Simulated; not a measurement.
# Molecular dynamics of C₃H₆FNO

The input (input.yaml):

```yaml
crystal:
  periodic: [false, false, false]
  atoms:
    - { symbol: "N", position_ang: [0.090326, -1.448045, 0.933872] }
    - { symbol: C, position_ang: [-0.2036, 0.036229, 0.75876] }
    - { symbol: C, position_ang: [0.205441, 0.339711, -0.721728] }
    - { symbol: O, position_ang: [0.87242, -0.724624, -1.333477] }
    - { symbol: C, position_ang: [-0.064127, 1.52953, -1.324418] }
    - { symbol: F, position_ang: [-0.722918, 2.545967, -0.659294] }
    - { symbol: H, position_ang: [0.556199, -1.601646, 1.865437] }
    - { symbol: H, position_ang: [-0.823775, -1.968136, 0.990295] }
    - { symbol: H, position_ang: [-1.266967, 0.281108, 0.949263] }
    - { symbol: H, position_ang: [0.417007, 0.616075, 1.469196] }
    - { symbol: H, position_ang: [0.785481, -1.406688, -0.528399] }
    - { symbol: H, position_ang: [0.231413, 1.745321, -2.365708] }
basis:
  gaussian: { orbitals: STO-3G }
hamiltonian:
  xc: b3lyp
  dispersion: d4
md:
  timestep: 0.5
  n_steps: 500
  ensemble: nvt_langevin
  temperature: 500.0
  initial_velocities: maxwell_boltzmann
  seed: 78050
  friction: 0.001
  temperature_schedule:
    - { n_steps: 125, end_temperature: 500.0 }
    - { n_steps: 375, end_temperature: 10.0 }
scf:
  lower_state_search: "off"
```

Launched with:

```bash
$ dft run input.yaml --threads 1 --pin off --max-ram 2048MiB --backend cpu --events-out ev --progress --plain --runs-dir out
```

It starts from a relaxed structure.

Output, in part (step lines, the closing report, with atoms numbered from 0):

```
md step     0: t =     0.00 fs  T =   458.3 K (target 500.0 K)  F+E_penalty+E_count = -9334.91969970 eV  E_kin = 0.710930 eV  (14 SCF iters)
[... lines left out ...]
Total energy: -9334.63636578 eV, -343.0415591988 hartree
Atom 0 at    -0.432612    -1.747601     0.426755 Å, force    -0.325817    -0.632037    -0.536455 eV/Å
Atom 1 at    -0.744337    -0.259194     0.515926 Å, force    -0.213027    -0.785809    -0.315570 eV/Å
Atom 2 at    -0.250427     0.335493    -0.850836 Å, force     0.667644    -0.363972     0.387215 eV/Å
Atom 3 at     0.033517    -0.652639    -1.808786 Å, force     0.131230    -0.266655     0.094004 eV/Å
Atom 4 at     0.063989     1.634664    -1.080069 Å, force    -0.267499     1.625393     0.939941 eV/Å
Atom 5 at    -0.110753     2.686500    -0.161180 Å, force    -0.121443    -1.127882    -0.475601 eV/Å
Atom 6 at     0.381776    -1.965941     1.075062 Å, force    -0.698766     0.015361    -0.068938 eV/Å
Atom 7 at    -1.290352    -2.286317     0.759194 Å, force     0.784178     0.091409    -0.041644 eV/Å
Atom 8 at    -1.832364    -0.096632     0.661565 Å, force     0.093174    -0.089355    -0.065966 eV/Å
Atom 9 at    -0.228243     0.042989     1.418419 Å, force     0.469499     1.412337     0.498569 eV/Å
Atom 10 at     0.060095    -1.496111    -1.161954 Å, force    -0.644804     0.371603     0.034554 eV/Å
Atom 11 at     0.451602     2.004565    -2.036066 Å, force     0.125632    -0.250392    -0.450107 eV/Å
Dipole moment:    -0.138301    -0.472394     0.645170 e Å
```

The steps, from the saved trajectory:

```
time (fs)  T (K)  potential energy less start (eV)
        0    458                             0.000
        8    178                             0.441
       16    201                             0.369
       24    256                             0.274
       32    250                             0.327
       40    176                             0.476
       48    303                             0.281
       56    295                             0.305
       64    195                             0.501
       72    241                             0.421
       80    319                             0.285
       88    200                             0.479
       96    311                             0.312
      104    337                             0.254
      112    262                             0.362
      120    215                             0.488
      128    350                             0.273
      136    255                             0.395
      144    117                             0.592
      152    302                             0.293
      160    307                             0.280
      168    177                             0.484
      176    284                             0.291
      184    293                             0.269
      192    265                             0.315
      200    206                             0.407
      208    284                             0.276
      216    194                             0.415
      224    271                             0.287
      232    195                             0.397
      240    272                             0.274
      248    234                             0.331
```

The run went to its last step. The schedule's set-point averaged 173 K over the second half and the system 252 K, so it lags behind the ramp. A run of 0.25 ps of so small a system gives no equilibrium averages. Limits of this set-up: minimal basis.

The same pairs are bonded in the first frame and the last. Pairs count as bonded within 1.25 times the sum of covalent radii (0.12 Å more for H–H).

Last frame:

```xyz
12
Properties=species:S:1:pos:R:3
N -0.433 -1.748 0.427
C -0.744 -0.259 0.516
C -0.250 0.336 -0.851
O 0.034 -0.653 -1.809
C 0.064 1.635 -1.080
F -0.111 2.687 -0.161
H 0.382 -1.966 1.075
H -1.290 -2.286 0.759
H -1.832 -0.097 0.662
H -0.228 0.043 1.418
H 0.060 -1.496 -1.162
H 0.452 2.005 -2.036
```

The run took 16 min on 1 thread of Arm Neoverse V1, on a shared host, peak memory 0.094 GiB.
